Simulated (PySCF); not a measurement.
C4H4O2.
Numbering: `[CH2:1]=[C:2]1[CH2:3][C:4](=[O:5])[O:6]1`

Definitions: NICS(0) = −σiso at the ring centroid; NICS(1) = −σiso and NICS(1)zz = −σzz at ±1 Å along the ring normal z. Level: GIAO PBE0/pcSseg-2 (PySCF, non-relativistic, gas phase) on the PBE0-D3(BJ)/def2-TZVP geometry, one conformer.

Ring bond lengths (Å), with Mayer bond orders in brackets: C2–C3 1.499 (1.01), C3–C4 1.520 (1.00), C4–O6 1.386 (1.04), O6–C2 1.400 (0.95).

Task: What do the NICS probes read (ppm)?

Result: 
```
       ring                                             type  NICS(0)  NICS(1), two faces  NICS(1)zz, two faces  rms pucker (Å)  centre to ring atoms, mean (Å)
C2–C3–C4–O6  4-membered ring with O; formal bonds all single      0.7         -1.6 / -1.6           -0.6 / -0.6            0.00                            1.03
```

Task: What do they say, and how far can they be read as aromaticity?

Result: 
- C2–C3–C4–O6: mean NICS(1)zz -0.6 ppm, near zero. C3 has four or more neighbours, so the value isn't read as a sign of a π ring current.

Task: At the second NICS(1) probe listed for ring C2–C3–C4–O6, 1 Å off the ring, what do the in-plane components average?

Result: The isotropic value is a third of the trace: (3 × -1.6 − (-0.6))/2 = -2.1 ppm.

Task: What are the shieldings of the ring atoms and their hydrogens in the same run (means over atoms taken as equivalent)?

Result: 
```
       atoms                    environment  σ isotropic (ppm)
          C2  vinylic carbon bearing oxygen               23.1
          C3  sp3 carbon next to a carbonyl              141.3
          C4          ester carbonyl carbon               12.4
          O6     ester single-bonded oxygen              -49.4
H on C3 (×2)             methylene hydrogen              27.84
```

Run time: the PBE0/pcSseg-2 NMR shielding run behind this (10 atoms in its input) took 26 s (wall time) on one thread of Arm Neoverse V1, with a peak memory of 1.1 GiB. The host was shared with other jobs.
